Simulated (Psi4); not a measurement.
# PH3S (SMILES [PH3]=S) at HF/STO-3G

Aim: the vertical singlet–triplet gap of PH3S at HF/STO-3G, from 2 runs. 

The calculation is run with Psi4 1.11.

3 further runs of the same task are left out: 3 that didn't finish.

## (1) The structure to begin with

PH3S: 5 atoms, total charge 0, spin state singlet. SMILES: `[PH3]=S`. Geometry: relaxed at GFN2-xTB.

Bond lengths: P1–S2 1.914 Å, P1–H3 1.394 Å, P1–H4 1.394 Å, P1–H5 1.394 Å. Angles: S2–P1–H3 118.2°, S2–P1–H4 118.2°, S2–P1–H5 118.2°, H3–P1–H4 99.6°, H3–P1–H5 99.4°, H4–P1–H5 99.4°.

## (2) Energy and gradient at HF/STO-3G

The input, calc.py:

```python
import psi4

psi4.set_memory(1600000000)
psi4.set_num_threads(1)
psi4.core.set_output_file('h3ps.out', False)

mol = psi4.geometry("""
0 1
P
S 1 1.913959
H 1 1.394277 2 118.24908
H 1 1.394265 3 99.55814 2 129.40777
H 1 1.394187 4 99.41518 3 -101.32845
symmetry c1
""")

options = {'basis': 'STO-3G', 'puream': True, 'e_convergence': 1e-09, 'd_convergence': 1e-08, 'scf_type': 'pk'}
psi4.set_options(options)

result, w = psi4.gradient('scf', return_wfn=True)
psi4.oeprop(w, 'QUADRUPOLE', 'DIPOLE', 'WIBERG_LOWDIN_INDICES', title='SCF')
print('gradient / Eh bohr^-1')
print(result.np.round(6))
print(f'energy = {w.energy():.10f} Eh')
```

The run is started by

```bash
$ python calc.py
```

h3ps.out:

```text
[...]
  Running in c1 symmetry.
[...]
  Nuclear repulsion =   93.089252985908118
[...]
  Multiplicity = 1
[...]
  Nalpha       = 17
  Nbeta        = 17
[...]
    Number of basis functions: 21
[...]
   @RHF iter   1:  -731.60883599848432   -1.07096e+00   1.57060e-02 DIIS/ADIIS
[...]
   @RHF iter   9:  -731.73062942646516   -1.13687e-13   2.10986e-09 DIIS
[...]
    Orbital Energies [Eh]
    ---------------------
    Doubly Occupied:
       1A    -90.504074     2A    -79.110007     3A     -8.441664
       4A     -7.406578     5A     -6.074623     6A     -6.067774
       7A     -6.067774     8A     -5.234889     9A     -5.232592
      10A     -5.232591    11A     -0.936134    12A     -0.730717
      13A     -0.550943    14A     -0.550631    15A     -0.360500
      16A     -0.168930    17A     -0.168904
[...]
  @RHF Final Energy:  -731.73062942646516
   => Energetics <=
    Nuclear Repulsion Energy =             93.0892529859081179
    One-Electron Energy =               -1203.9611120469028265
    Two-Electron Energy =                 379.1412296345295090
    Total Energy =                       -731.7306294264651569
[...]
  -Total Gradient:
     Atom            X                  Y                   Z
    ------   -----------------  -----------------  -----------------
       1       -0.000178200925     0.000170953381     0.060659542640
       2        0.000027567915    -0.000038958088    -0.062031284581
       3        0.000147025988     0.006045685425     0.000461882144
       4       -0.005136058686    -0.003184683913     0.000476257984
       5        0.005139665707    -0.002992996805     0.000433601823
[...]
 Multipole Moments:
 ------------------------------------------------------------------------------------
     Multipole            Electronic (a.u.)      Nuclear  (a.u.)        Total (a.u.)
 ------------------------------------------------------------------------------------
 L = 1.  Multiply by 2.5417464519 to convert [e a0] to [Debye]
 Dipole X            :         -0.0026025            0.0020519           -0.0005506
 Dipole Y            :          0.0025552           -0.0020932            0.0004620
 Dipole Z            :          1.7818175           -3.5257166           -1.7438991
 Magnitude           :                                                    1.7438993
 L = 2.  Multiply by 1.3450342976 to convert [e a0^2] to [Debye ang]
 Quadrupole XX       :        -26.0940356            8.0772268          -18.0168087
 Quadrupole XY       :         -0.0082297            0.0087179            0.0004883
[...]
```

The script printed:

```text
gradient / Eh bohr^-1
[[-1.7800e-04  1.7100e-04  6.0660e-02]
 [ 2.8000e-05 -3.9000e-05 -6.2031e-02]
 [ 1.4700e-04  6.0460e-03  4.6200e-04]
 [-5.1360e-03 -3.1850e-03  4.7600e-04]
 [ 5.1400e-03 -2.9930e-03  4.3400e-04]]
energy = -731.7306294265 Eh
```

Wall time 3.6 s (1 thread of AMD EPYC 7R43 (Zen 3), shared host); peak memory 0.17 GiB.

## (3) The triplet: a single-point energy at UHF/STO-3G

The input, h3ps.xyz:

```xyz
5
H3PS
P      0.007920    -0.006600     0.007660
S      1.261690    -0.941140     1.111260
H     -1.166840     0.461930     0.594540
H     -0.532470    -0.676580    -1.089190
H      0.429710     1.162380    -0.624270
```

The input, run.py:

```python
import psi4

psi4.set_memory('1600 MB')
psi4.set_num_threads(1)
psi4.set_output_file('output.dat', False)

with open('h3ps.xyz') as f:
    atoms = ''.join(f.readlines()[2:])
geom = psi4.geometry('0 3\n' + atoms + 'symmetry c1\nno_reorient\nno_com')

psi4.set_options({
    'basis': 'STO-3G',
    'reference': 'uhf',
    'puream': True,
    'e_convergence': 1e-09,
    'd_convergence': 1e-08,
    'scf_type': 'pk',
    'maxiter': 200,
})

energy_value, wavefunction = psi4.energy('hf', molecule=geom, return_wfn=True)
psi4.oeprop(wavefunction, 'MAYER_INDICES', 'WIBERG_LOWDIN_INDICES', 'LOWDIN_CHARGES')
print(f'hf energy: {energy_value:.10f} Eh')
```

The run is started by

```bash
$ python run.py
```

output.dat:

```text
[...]
  Running in c1 symmetry.
[...]
  Nuclear repulsion =   93.089271308523081
[...]
  Multiplicity = 3
[...]
  Nalpha       = 18
  Nbeta        = 16
[...]
    Number of basis functions: 21
[...]
   @UHF iter   1:  -731.47216702420747   -9.34293e-01   8.96257e-03 DIIS/ADIIS
[...]
   @UHF iter  41:  -731.52417245762297   -6.82121e-13   7.69876e-09 DIIS
[...]
   @S^2 Observed:                2.004375389E+00
[...]
    Orbital Energies [Eh]
    ---------------------
    Alpha Occupied:
       1A    -90.542911     2A    -79.013791     3A     -8.488307
       4A     -7.327217     5A     -6.132370     6A     -6.129278
       7A     -6.105674     8A     -5.151860     9A     -5.145407
      10A     -5.145301    11A     -0.946095    12A     -0.776070
      13A     -0.529104    14A     -0.520386    15A     -0.438992
      16A     -0.286468    17A     -0.225590    18A      0.056072
    Alpha Virtual:
      19A      0.445195    20A      0.454976    21A      0.568190
    Beta Occupied:
[...]
  @UHF Final Energy:  -731.52417245762297
   => Energetics <=
    Nuclear Repulsion Energy =             93.0892713085230810
    One-Electron Energy =               -1204.3735535966084171
    Two-Electron Energy =                 379.7601098304622838
    Total Energy =                       -731.5241724576229672
  UHF NO Occupations:
  HONO-2 :   16  A 1.9982138
  HONO-1 :   17  A 1.0000000
[...]
 Multipole Moments:
 ------------------------------------------------------------------------------------
     Multipole            Electronic (a.u.)      Nuclear  (a.u.)        Total (a.u.)
 ------------------------------------------------------------------------------------
 L = 1.  Multiply by 2.5417464519 to convert [e a0] to [Debye]
 Dipole X            :        -36.6508912           35.9732801           -0.6776112
 Dipole Y            :         27.3653314          -26.8520823            0.5132491
 Dipole Z            :        -32.3047014           31.7023100           -0.6023914
 Magnitude           :                                                    1.0418527
[...]
```

Standard output:

```text
hf energy: -731.5241724576 Eh
```

Wall time 3.9 s (1 thread of AMD EPYC 7R43 (Zen 3), shared host); peak memory 0.17 GiB.

## (4) Outcome

At HF/STO-3G:

```
                                        quantity          value
                           singlet: total energy  -731.73063 Eh
                          singlet: dipole moment         4.43 D
                            singlet: HOMO energy       -4.60 eV
                            singlet: LUMO energy       11.91 eV
                          singlet: HOMO–LUMO gap       16.51 eV
               singlet: largest force on an atom     3.190 eV/Å
                           triplet: total energy  -731.52417 Eh
                          triplet: dipole moment         2.65 D
                                   triplet: ⟨S²⟩          2.004
vertical energy of the triplet above the singlet       5.618 eV
```

What this shows: At this shape the triplet lies 5.62 eV (130 kcal/mol) above the singlet. The largest force (singlet) is 3.19 eV/Å: the shape isn't a stationary point for this species at this level. In a minimal basis such a difference can be off by several eV, whatever the method.
